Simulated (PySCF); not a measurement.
C3H8, SMILES C(C)C. Atoms are numbered in the order given.

```xyz
11

C      1.2736     0.0000     0.2592
C      0.0000     0.0000    -0.5856
C     -1.2736     0.0000     0.2592
H      2.1787     0.0000    -0.3690
H      1.3177     0.8890     0.9107
H      1.3177    -0.8890     0.9107
H      0.0000    -0.8811    -1.2510
H      0.0000     0.8811    -1.2510
H     -2.1787     0.0000    -0.3690
H     -1.3177    -0.8890     0.9107
H     -1.3177     0.8890     0.9107
```
Charge 0, spin multiplicity 1.

Geometry: ωB97X-D3(BJ)/def2-SVP.

These are M06-2X/def2-TZVPD (PySCF) values and carry that method's errors.

Mulliken values depend strongly on the basis, most of all with diffuse functions as here. ESP charges are fitted to the potential on shells at 1.4 to 2.0 van der Waals radii. Atomic charges (e):

```tsv
atom	IAO	meta-Löwdin	Mulliken	ESP fit
C1	-0.41	___	-1.11	-0.49
C2	-0.24	___	-0.19	0.35
C3	-0.41	___	-1.11	-0.49
H4	0.14	___	0.28	0.10
H5	0.13	___	0.31	0.12
H6	0.13	___	0.31	0.12
H7	0.13	___	0.31	-0.03
H8	0.13	___	0.31	-0.03
H9	0.14	___	0.28	0.10
H10	0.13	___	0.31	0.12
H11	0.13	___	0.31	0.12
```

Q: What belongs in the gaps? (Estimate from the structure and the level; the computed values follow.)

A: 
- C1, meta-Löwdin: -0.32
- C2, meta-Löwdin: -0.17
- C3, meta-Löwdin: -0.32
- H4, meta-Löwdin: 0.11
- H5, meta-Löwdin: 0.10
- H6, meta-Löwdin: 0.10
- H7, meta-Löwdin: 0.10
- H8, meta-Löwdin: 0.10
- H9, meta-Löwdin: 0.11
- H10, meta-Löwdin: 0.10
- H11, meta-Löwdin: 0.10
